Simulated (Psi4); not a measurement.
**[BH4]− (SMILES [H][B-]([H])([H])[H]) at HSE06/def2-TZVPP**

What is the energy change on altering one bond length of [BH4]− at HSE06/def2-TZVPP? 

The results are computed with Psi4 1.11.

## Step 1: The structure to begin with

The species is [BH4]− (5 atoms), meant as a singlet with charge -1. SMILES: `[H][B-]([H])([H])[H]`. Geometry: relaxed at GFN2-xTB.

Bond lengths: B1–H2 1.229 Å, B1–H3 1.229 Å, B1–H4 1.229 Å, B1–H5 1.229 Å. Angles: H2–B1–H3 109.5°, H2–B1–H4 109.5°, H2–B1–H5 109.5°, H3–B1–H4 109.5°, H3–B1–H5 109.5°, H4–B1–H5 109.5°.

## Step 2: Energy and forces at HSE06/def2-TZVPP

File run.py:

```python
import psi4

psi4.set_memory(1600000000)
psi4.set_num_threads(1)
psi4.set_output_file('psi4.out', False)

molecule = psi4.geometry("""
-1 1
B      0.000000    -0.000190    -0.000050
H      0.011880    -0.020580     1.229120
H      1.154650     0.011840    -0.420810
H     -0.587600     1.007810    -0.387560
H     -0.578930    -0.998880    -0.420690
symmetry c1
no_reorient
no_com
""")

options = {'basis': 'def2-TZVPP', 'puream': True, 'e_convergence': 1e-09, 'd_convergence': 1e-08, 'scf_type': 'pk', 'dft_radial_points': 99, 'dft_spherical_points': 590}
psi4.set_options(options)

e, wfn = psi4.gradient("HSE06", return_wfn=True)
print('gradient / Eh bohr^-1')
print(e.np.round(6))
print(f'energy = {wfn.energy():.10f} Eh')
```

Run with:

```bash
$ python run.py
```

psi4.out:

```text
Psi4 1.11 release

gradient() will perform analytic gradient computation.

   => Loading Basis Set <=

    Name: DEF2-TZVPP
    Role: ORBITAL
    Keyword: BASIS

         ---------------------------------------------------------
                                   SCF
                              RKS Reference
                        1 Threads,   1525 MiB Core
         ---------------------------------------------------------

  ==> Geometry <==

    Molecular point group: c1
    Full point group: C1

    Geometry (in Angstrom), charge = -1, multiplicity = 1:

       Center              X                  Y                   Z               Mass
    ------------   -----------------  -----------------  -----------------  -----------------
         B            0.000000000000    -0.000190000000    -0.000050000000    11.009305360000
         H            0.011880000000    -0.020580000000     1.229120000000     1.007825032230
         H            1.154650000000     0.011840000000    -0.420810000000     1.007825032230
         H           -0.587600000000     1.007810000000    -0.387560000000     1.007825032230
         H           -0.578930000000    -0.998880000000    -0.420690000000     1.007825032230

  Running in c1 symmetry.

  Rotational constants: A =      4.15318  B =      4.15196  C =      4.15107 [cm^-1]
  Rotational constants: A = 124509.32295  B = 124472.52993  C = 124445.85127 [MHz]
  Nuclear repulsion =   10.192673175633665

  Charge       = -1
  Multiplicity = 1
  Electrons    = 10
  Nalpha       = 5
  Nbeta        = 5

  ==> Algorithm <==

  SCF Algorithm Type is PK.
  DIIS enabled.
  MOM disabled.
  Fractional occupation disabled.
  Guess Type is SAD.
  Energy threshold   = 1.00e-09
  Density threshold  = 1.00e-08
  Integral threshold = 1.00e-12

  ==> Primary Basis <==

  Basis Set: DEF2-TZVPP
    Blend: DEF2-TZVPP
    Number of shells: 35
    Number of basis functions: 87
    Number of Cartesian functions: 96
    Spherical Harmonics?: true
    Max angular momentum: 3

  ==> DFT Potential <==

   => LibXC <=

    Version 7.1.2

   => Composite Functional: HSE06 <=

    HSE06 Hyb-GGA Exchange-Correlation Functional

    Deriv               =              1
    GGA                 =           TRUE
    Meta                =          FALSE

    Exchange Hybrid     =           TRUE
    MP2 Hybrid          =          FALSE

   => Exchange Functionals <=

    1.0000   short-range part of the PBE (default w=0 gives PBEh) [omega = 0.1100]
    -0.2500   short-range part of the PBE (default w=0 gives PBEh) [omega = 0.1100]

   => Exact (HF) Exchange <=

    -0.2500            HF,LR [omega = 0.1100]
    0.2500               HF

   => Correlation Functionals <=

    1.0000   Perdew, Burke & Ernzerhof

   => LibXC Density Thresholds  <==

    XC_HYB_GGA_XC_HSE06:  1.00E-15

   => Molecular Quadrature <=

    Radial Scheme          =       TREUTLER
    Pruning Scheme         =           NONE
    Nuclear Scheme         =       TREUTLER

    Blocking Scheme        =         OCTREE
    BS radius alpha        =              1
    Pruning alpha          =              1
    Radial Points          =             99
    Spherical Points       =            590
    Total Points           =         281796
    Total Blocks           =           2100
    Max Points             =            256
    Max Functions          =             87
    Weights Tolerance      =       1.00E-15

  ==> Integral Setup <==

  Using in-core PK algorithm.
   Calculation information:
      Number of atoms:                   5
      Number of AO shells:              35
      Number of primitives:             52
      Number of atomic orbitals:        96
      Number of basis functions:        87

      Integral cutoff                 1.00e-12
      Number of threads:                 1

  Performing in-core PK
  Using 21986118 doubles for integral storage.
  We computed 198765 shell quartets total.
  Whereas there are 198765 unique shell quartets.

  Computing range-separated integrals for PK
  We computed 198765 wK shell quartets total.
  Whereas there are 198765 wK unique shell quartets.

  ==> DiskJK: Disk-Based J/K Matrices <==

    J tasked:                  Yes
    K tasked:                  Yes
    wK tasked:                 Yes
    Omega:               1.100E-01
    Memory [MiB]:              452
    Schwarz Cutoff:          1E-12

  Cached 100.0% of DFT collocation blocks in 0.675 [GiB].

  Minimum eigenvalue in the overlap matrix is 2.7523070030E-03.
  Reciprocal condition number of the overlap matrix is 4.1268744864E-04.
    Using symmetric orthogonalization.

  ==> Pre-Iterations <==

  SCF Guess: Superposition of Atomic Densities via on-the-fly atomic UHF (no occupation information).

   -------------------------
    Irrep   Nso     Nmo
   -------------------------
     A         87      87
   -------------------------
    Total      87      87
   -------------------------

  ==> Iterations <==

                        Total Energy        Delta E     RMS |[F,P]|

   @RKS iter SAD:   -26.64775426646215   -2.66478e+01   0.00000e+00
   @RKS iter   1:   -26.92297267973477   -2.75218e-01   7.41156e-03 DIIS/ADIIS
   @RKS iter   2:   -26.85245461818882    7.05181e-02   7.40463e-03 DIIS/ADIIS
   @RKS iter   3:   -27.21773047853260   -3.65276e-01   4.61418e-04 DIIS/ADIIS
   @RKS iter   4:   -27.21916629296481   -1.43581e-03   3.06892e-05 DIIS
   @RKS iter   5:   -27.21916984970768   -3.55674e-06   2.97526e-06 DIIS
   @RKS iter   6:   -27.21916992315857   -7.34509e-08   2.21892e-07 DIIS
   @RKS iter   7:   -27.21916992113233    2.02624e-09   2.16305e-08 DIIS
   @RKS iter   8:   -27.21916992113441   -2.07834e-12   6.76549e-09 DIIS
  Energy and wave function converged.

  ==> Post-Iterations <==

   Electrons on quadrature grid:
      Ntotal   =   10.0000000267 ; deviation = 2.667e-08

    Orbital Energies [Eh]
    ---------------------

    Doubly Occupied:

       1A     -6.450452     2A     -0.254534     3A     -0.054224
       4A     -0.054160     5A     -0.054128

    Virtual:

       6A      0.236411     7A      0.278280     8A      0.278292
       9A      0.278301    10A      0.358482    11A      0.358504
      12A      0.358545    13A      0.433728    14A      0.598551
      15A      0.598561    16A      0.626265    17A      0.626310
      18A      0.626413    19A      0.828452    20A      0.853385
      21A      0.939783    22A      0.939874    23A      0.940013
      24A      0.974899    25A      0.975049    26A      0.975137
      27A      1.045037    28A      1.045104    29A      1.045150
      30A      1.380835    31A      1.380925    32A      1.380957
      33A      1.517398    34A      1.517465    35A      1.609001
      36A      1.609182    37A      1.609521    38A      1.753741
      39A      2.047541    40A      2.047546    41A      2.266970
      42A      2.267084    43A      2.267250    44A      2.335499
      45A      2.336814    46A      2.336883    47A      2.336939
      48A      2.540554    49A      2.540725    50A      2.540800
      51A      3.156975    52A      3.157157    53A      3.157493
      54A      3.407748    55A      3.507719    56A      3.507771
      57A      3.507834    58A      3.551775    59A      3.551816
      60A      3.991089    61A      3.991270    62A      3.991439
      63A      4.177111    64A      4.177293    65A      4.177407
      66A      4.232072    67A      4.232127    68A      4.232283
      69A      4.292176    70A      4.292249    71A      4.390936
      72A      4.415819    73A      4.416003    74A      4.416179
      75A      4.727750    76A      4.728135    77A      4.728471
      78A      4.794739    79A      4.795158    80A      4.795717
      81A      4.946612    82A      4.946743    83A      5.039926
      84A      5.267039    85A      5.267127    86A      5.267385
      87A     16.216971

    Final Occupation by Irrep:
              A
    DOCC [     5 ]
    NA   [     5 ]
    NB   [     5 ]

  @RKS Final Energy:   -27.21916992113441

   => Energetics <=

    Nuclear Repulsion Energy =             10.1926731756336650
    One-Electron Energy =                 -57.8534741190516968
    Two-Electron Energy =                  24.9049683251127156
    DFT Exchange-Correlation Energy =      -4.4633373028290881
    Empirical Dispersion Energy =           0.0000000000000000
    VV10 Nonlocal Energy =                  0.0000000000000000
    Total Energy =                        -27.2191699211344051

Computation Completed

Properties will be evaluated at   0.000000,   0.000000,   0.000000 [a0]

Properties computed using the SCF density matrix

 Multipole Moments:

 ------------------------------------------------------------------------------------
     Multipole            Electronic (a.u.)      Nuclear  (a.u.)        Total (a.u.)
 ------------------------------------------------------------------------------------

 L = 1.  Multiply by 2.5417464519 to convert [e a0] to [Debye]
 Dipole X            :          0.0000319           -0.0000000            0.0000319
 Dipole Y            :          0.0009086           -0.0014362           -0.0005276
 Dipole Z            :          0.0000054           -0.0003590           -0.0003537
 Magnitude           :                                                    0.0006360

 ------------------------------------------------------------------------------------

	total time  =         21 seconds =       0.35 minutes

         ------------------------------------------------------------
                                   SCF GRAD
         ------------------------------------------------------------

  ==> Geometry <==

    Molecular point group: c1
    Full point group: C1

    Geometry (in Angstrom), charge = -1, multiplicity = 1:

       Center              X                  Y                   Z               Mass
    ------------   -----------------  -----------------  -----------------  -----------------
         B            0.000000000000    -0.000190000000    -0.000050000000    11.009305360000
         H            0.011880000000    -0.020580000000     1.229120000000     1.007825032230
         H            1.154650000000     0.011840000000    -0.420810000000     1.007825032230
         H           -0.587600000000     1.007810000000    -0.387560000000     1.007825032230
         H           -0.578930000000    -0.998880000000    -0.420690000000     1.007825032230

  Nuclear repulsion =   10.192673175633665

  ==> Basis Set <==

  Basis Set: DEF2-TZVPP
    Blend: DEF2-TZVPP
    Number of shells: 35
    Number of basis functions: 87
    Number of Cartesian functions: 96
    Spherical Harmonics?: true
    Max angular momentum: 3

  ==> DirectJKGrad: Integral-Direct SCF Gradients <==

    Gradient:                    1
    J tasked:                  Yes
    K tasked:                  Yes
    wK tasked:                 Yes
    Omega:               1.100E-01
    Integrals threads:           1
    Schwarz Cutoff:          1E-12

  ==> DFT Potential <==

   => LibXC <=

    Version 7.1.2

   => Composite Functional: HSE06 <=

    HSE06 Hyb-GGA Exchange-Correlation Functional

    Deriv               =              1
    GGA                 =           TRUE
    Meta                =          FALSE

    Exchange Hybrid     =           TRUE
    MP2 Hybrid          =          FALSE

   => Exchange Functionals <=

    1.0000   short-range part of the PBE (default w=0 gives PBEh) [omega = 0.1100]
    -0.2500   short-range part of the PBE (default w=0 gives PBEh) [omega = 0.1100]

   => Exact (HF) Exchange <=

    -0.2500            HF,LR [omega = 0.1100]
    0.2500               HF

   => Correlation Functionals <=

    1.0000   Perdew, Burke & Ernzerhof

   => LibXC Density Thresholds  <==

    XC_HYB_GGA_XC_HSE06:  1.00E-15

   => Molecular Quadrature <=

    Radial Scheme          =       TREUTLER
    Pruning Scheme         =           NONE
    Nuclear Scheme         =       TREUTLER

    Blocking Scheme        =         OCTREE
    BS radius alpha        =              1
    Pruning alpha          =              1
    Radial Points          =             99
    Spherical Points       =            590
    Total Points           =         281796
    Total Blocks           =           2100
    Max Points             =            256
    Max Functions          =             87
    Weights Tolerance      =       1.00E-15

  -Total Gradient:
     Atom            X                  Y                   Z
    ------   -----------------  -----------------  -----------------
       1        0.000008839828    -0.000227684487    -0.000121356904
       2       -0.000031167792     0.000045520023    -0.003187461038
       3       -0.003138319913    -0.000027269631     0.001133677498
       4        0.001526863966    -0.002608709700     0.000989972106
       5        0.001633649086     0.002817999936     0.001185179367

	total time  =          5 seconds =       0.08 minutes
```

Standard output:

```text
gradient / Eh bohr^-1
[[ 9.000e-06 -2.280e-04 -1.210e-04]
 [-3.100e-05  4.600e-05 -3.187e-03]
 [-3.138e-03 -2.700e-05  1.134e-03]
 [ 1.527e-03 -2.609e-03  9.900e-04]
 [ 1.634e-03  2.818e-03  1.185e-03]]
energy = -27.2191699211 Eh
```

Run time: 28 s. Hardware: 1 thread of Intel Xeon 6975P-C (Granite Rapids), shared host; peak memory 1.1 GiB.

[end of part 1 of 2]
